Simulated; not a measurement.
Stretching the Si1–O2 bond in SiO (multiplicity 1 held). Energies count from the point at 1.513 Å.


Restricted levels (R-, RO-) in cc, def2 and unpolarised 6-31G sets keep to the state of the molecule at rest. Unrestricted levels (U-) break spin symmetry where that is lower. Active spaces are followed from rest. Levels need not reach the same state.

Frozen-core correlation.

Codes used: unnamed code (Gaussian basis) for Hartree–Fock, density functionals and correlated methods.

Energies in kJ/mol.

| R (Å) | U-HF/cc-pV(T+d)Z | R-PBE/cc-pV(T+d)Z | U-B3LYP/cc-pV(T+d)Z | FIC-MRCISD+Q on CASSCF(10,8)/cc-pV(T+d)Z |
|---|---|---|---|---|
| 1.211 | 431 | 507 | … | 500 |
| 1.362 | 55 | 99 | 85 | 93 |
| 1.513 | 0 | 0 | 0 | 0 |
| 1.664 | 86 | 38 | … | 44 |
| 1.816 | 177 | 130 | 157 | 141 |
| 2.043 | 295 | 293 | 337 | 305 |
| 2.270 | 395 | 445 | … | 446 |
| 2.648 | 442 | 645 | 628 | 610 |
| 3.026 | 449 | 780 | 704 | 697 |
| 3.480 | 453 | 881 | 745 | 755 |
| 4.086 | 456 | 954 | 769 | 760 |
| 4.842 | 458 | 996 | 780 | 763 |
| 6.053 | 458 | 1019 | 784 | 764 |

Fill in the missing entries.


- 1.664, U-B3LYP/cc-pV(T+d)Z: 51
- 1.211, U-B3LYP/cc-pV(T+d)Z: 481
- 2.270, U-B3LYP/cc-pV(T+d)Z: 482

Doubts at one or more of the structures used: a spin-contaminated determinant (U-HF/cc-pV(T+d)Z, U-B3LYP/cc-pV(T+d)Z); a restricted determinant that unrestricted orbitals would lower (R-PBE/cc-pV(T+d)Z).

The program is a first-principles code.
